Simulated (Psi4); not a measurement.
**HNO3 (nitric acid) at SVWN5/def2-SVPD**

What is the vertical ionisation energy of HNO3 (nitric acid) at SVWN5/def2-SVPD? 

The results are computed with Psi4 1.11.

2 further runs of the same task are left out: 1 that didn't finish, 1 set aside as unsound or not needed.

## 1. Starting point

The species is HNO3 (5 atoms), meant as a singlet with charge 0. SMILES: `O=[N+]([O-])O`. Geometry: relaxed at PBE0-D4/def2-TZVP. This is one conformer, not always the lowest.

Bond lengths: O1–N2 1.186 Å, N2–O3 1.201 Å, N2–O4 1.385 Å, O4–H5 0.970 Å. Angles: O1–N2–O3 130.2°, O1–N2–O4 114.2°, O3–N2–O4 115.7°, N2–O4–H5 103.1°.

## 2. Energy and gradient at SVWN5/def2-SVPD

The input, hno3.xyz:

```xyz
5
HNO3
O      1.317870    -0.315800     0.746500
N      0.253090    -0.279730     0.226190
O     -0.596440    -1.123960     0.141450
O     -0.044080     0.932950    -0.373960
H     -0.930440     0.786540    -0.740170
```

The input, job.py:

```python
import psi4

psi4.set_memory(2200000000)
psi4.set_num_threads(1)
psi4.core.set_output_file('hno3.out', False)

with open('hno3.xyz') as f:
    atoms = ''.join(f.readlines()[2:])
m = psi4.geometry('0 1\n' + atoms + 'symmetry c1\nno_reorient\nno_com')

options = {'basis': 'def2-SVPD', 'puream': True, 'e_convergence': 1e-09, 'd_convergence': 1e-08, 'scf_type': 'pk', 'dft_radial_points': 99, 'dft_spherical_points': 590}
psi4.set_options(options)

result, w = psi4.gradient("scf", dft_functional={"name": "SVWN5", "x_functionals": {"LDA_X": {}}, "c_functionals": {"LDA_C_VWN": {}}}, molecule=m, return_wfn=True)
print('gradient / Eh bohr^-1')
print(result.np.round(6))
print(f'energy = {w.energy():.10f} Eh')
```

Launch:

```
python job.py
```

hno3.out:

```text
[...]
  Running in c1 symmetry.
[...]
  Nuclear repulsion =  127.635963317852998
[...]
  Multiplicity = 1
[...]
  Nalpha       = 16
  Nbeta        = 16
[...]
    Number of basis functions: 97
[...]
   @RKS iter   1:  -278.47138374783935    2.74620e-01   8.69045e-03 ADIIS/DIIS
[...]
   @RKS iter  12:  -278.71658301170311   -1.08002e-12   2.88507e-09 DIIS
[...]
    Orbital Energies [Eh]
    ---------------------
    Doubly Occupied:
       1A    -18.720875     2A    -18.690930     3A    -18.690648
       4A    -14.174852     5A     -1.219148     6A     -1.042901
       7A     -1.007937     8A     -0.662101     9A     -0.566579
      10A     -0.543011    11A     -0.510181    12A     -0.446923
      13A     -0.349790    14A     -0.336577    15A     -0.333398
      16A     -0.294053
[...]
  @RKS Final Energy:  -278.71658301170311
   => Energetics <=
    Nuclear Repulsion Energy =            127.6359633178529975
    One-Electron Energy =                -636.4764137173159497
    Two-Electron Energy =                 260.9766116943754923
    DFT Exchange-Correlation Energy =     -30.8527443066156586
    Empirical Dispersion Energy =           0.0000000000000000
    VV10 Nonlocal Energy =                  0.0000000000000000
    Total Energy =                       -278.7165830117031078
[...]
 Multipole Moments:
 ------------------------------------------------------------------------------------
     Multipole            Electronic (a.u.)      Nuclear  (a.u.)        Total (a.u.)
 ------------------------------------------------------------------------------------
 L = 1.  Multiply by 2.5417464519 to convert [e a0] to [Debye]
 Dipole X            :        -12.4979418           11.8296666           -0.6682751
 Dipole Y            :         10.3033656           -9.8758032            0.4275624
 Dipole Z            :         -9.8434172            9.3637441           -0.4796730
 Magnitude           :                                                    0.9270855
[...]
  -Total Gradient:
     Atom            X                  Y                   Z
    ------   -----------------  -----------------  -----------------
       1       -0.012784168250     0.000575230496    -0.006290147962
       2        0.000523898861    -0.003362678098     0.001497224193
       3        0.009212006482     0.007686191495     0.001482983446
       4       -0.010492954572    -0.006164204991    -0.002654613251
       5        0.013547741493     0.001272947392     0.005964836327
[...]
```

On the terminal:

```text
gradient / Eh bohr^-1
[[-0.012784  0.000575 -0.00629 ]
 [ 0.000524 -0.003363  0.001497]
 [ 0.009212  0.007686  0.001483]
 [-0.010493 -0.006164 -0.002655]
 [ 0.013548  0.001273  0.005965]]
energy = -278.7165830117 Eh
```

It took 14 s on 1 thread of Intel Xeon 6975P-C (Granite Rapids), shared host; peak memory 0.56 GiB.

## 3. The doublet cation: the energy at USVWN5/def2-SVPD

The input, job.py:

```python
import psi4

psi4.set_memory('2200 MB')
psi4.set_num_threads(1)
psi4.core.set_output_file('output.dat', False)

molecule = psi4.geometry("""
1 2
O      1.317870    -0.315800     0.746500
N      0.253090    -0.279730     0.226190
O     -0.596440    -1.123960     0.141450
O     -0.044080     0.932950    -0.373960
H     -0.930440     0.786540    -0.740170
symmetry c1
no_reorient
no_com
""")

psi4.set_options({
    'basis': 'def2-SVPD',
    'reference': 'uks',
    'puream': True,
    'e_convergence': 1e-09,
    'd_convergence': 1e-08,
    'scf_type': 'pk',
    'dft_radial_points': 99,
    'dft_spherical_points': 590,
    'maxiter': 100,
})

e_tot, wfn = psi4.energy('scf', dft_functional={"name": "SVWN5", "x_functionals": {"LDA_X": {}}, "c_functionals": {"LDA_C_VWN": {}}}, return_wfn=True)
psi4.oeprop(wfn, 'DIPOLE', 'WIBERG_LOWDIN_INDICES', 'LOWDIN_CHARGES', title='SCF')
print(f'scf energy: {e_tot:.10f} Eh')
for k, v in sorted(psi4.core.scalar_variables().items()):
    print(f'{k:45s} {v:18.10f}')
```

Launch:

```
python job.py
```

output.dat:

```text
[...]
  Running in c1 symmetry.
[...]
  Nuclear repulsion =  127.635963317852998
[...]
  Multiplicity = 2
[...]
  Nalpha       = 16
  Nbeta        = 15
[...]
    Number of basis functions: 97
[...]
   @UKS iter   1:  -278.10826338625532    6.37740e-01   6.74735e-03 DIIS/ADIIS
[...]
   @UKS iter  15:  -278.26200935552117   -2.04636e-12   5.73922e-09 DIIS
[...]
   @S^2 Observed:                7.531346723E-01
[...]
    Orbital Energies [Eh]
    ---------------------
    Alpha Occupied:
       1A    -19.078977     2A    -19.068434     3A    -19.029870
       4A    -14.497669     5A     -1.560969     6A     -1.397476
       7A     -1.318044     8A     -0.964043     9A     -0.884950
      10A     -0.883941    11A     -0.842372    12A     -0.758589
      13A     -0.680723    14A     -0.671759    15A     -0.661982
      16A     -0.643919
    Alpha Virtual:
      17A     -0.449909    18A     -0.301171    19A     -0.238879
      20A     -0.176087    21A     -0.120919    22A     -0.115386
      23A     -0.102251    24A     -0.081323    25A     -0.061682
[...]
  @UKS Final Energy:  -278.26200935552117
   => Energetics <=
    Nuclear Repulsion Energy =            127.6359633178529975
    One-Electron Energy =                -626.0017612577073578
    Two-Electron Energy =                 250.5333805509467879
    DFT Exchange-Correlation Energy =     -30.4295919666136037
    Empirical Dispersion Energy =           0.0000000000000000
    VV10 Nonlocal Energy =                  0.0000000000000000
    Total Energy =                       -278.2620093555211724
[...]
 Multipole Moments:
 ------------------------------------------------------------------------------------
     Multipole            Electronic (a.u.)      Nuclear  (a.u.)        Total (a.u.)
 ------------------------------------------------------------------------------------
 L = 1.  Multiply by 2.5417464519 to convert [e a0] to [Debye]
 Dipole X            :        -12.1425334           11.8296666           -0.3128667
 Dipole Y            :          9.7699331           -9.8758032           -0.1058701
 Dipole Z            :         -9.4725153            9.3637441           -0.1087712
 Magnitude           :                                                    0.3477430
[...]
```

On the terminal:

```text
scf energy: -278.2620093555 Eh
CURRENT ENERGY                                   -278.2620093555
CURRENT REFERENCE ENERGY                         -278.2620093555
DD SOLVATION ENERGY                                 0.0000000000
DFT FUNCTIONAL TOTAL ENERGY                      -278.2620093555
DFT TOTAL ENERGY                                 -278.2620093555
DFT VV10 ENERGY                                     0.0000000000
DFT XC ENERGY                                     -30.4295919666
GRID ELECTRONS ALPHA                               15.9999999520
GRID ELECTRONS BETA                                14.9999999336
GRID ELECTRONS TOTAL                               30.9999998856
NUCLEAR REPULSION ENERGY                          127.6359633179
ONE-ELECTRON ENERGY                              -626.0017612577
PCM POLARIZATION ENERGY                             0.0000000000
PE ENERGY                                           0.0000000000
SCF ITERATION ENERGY                             -278.2620093555
SCF ITERATIONS                                     15.0000000000
SCF TOTAL ENERGY                                 -278.2620093555
TWO-ELECTRON ENERGY                               250.5333805509
XC GRID RADIAL POINTS                              99.0000000000
XC GRID SPHERICAL POINTS                          590.0000000000
XC GRID TOTAL POINTS                           282433.0000000000
```

It took 14 s on 1 thread of Intel Xeon 6975P-C (Granite Rapids), shared host; peak memory 0.57 GiB.

## 4. Summary of results

Level: SVWN5/def2-SVPD.

| quantity | value |
| --- | --- |
| singlet HNO3: total energy | -278.71658 Eh |
| singlet HNO3: dipole moment | 2.36 D |
| singlet HNO3: HOMO energy | -8.00 eV |
| singlet HNO3: LUMO energy | -3.51 eV |
| singlet HNO3: HOMO–LUMO gap | 4.49 eV |
| singlet HNO3: largest force on an atom | 0.764 eV/Å |
| doublet cation: total energy | -278.26201 Eh |
| doublet cation: HOMO energy (highest over α and β) | -17.39 eV |
| doublet cation: LUMO energy (lowest over α and β) | -16.78 eV |
| doublet cation: ⟨S²⟩ | 0.753 |
| vertical ionisation energy (to the doublet cation) | 12.370 eV |

What this shows: The vertical ionisation energy comes to 12.37 eV (1193 kJ/mol). The largest force (singlet HNO3) is 0.76 eV/Å: the shape isn't a stationary point for this species at this level. The negative HOMO energy of the first species, 8.00 eV, lies 4.37 eV below that difference.
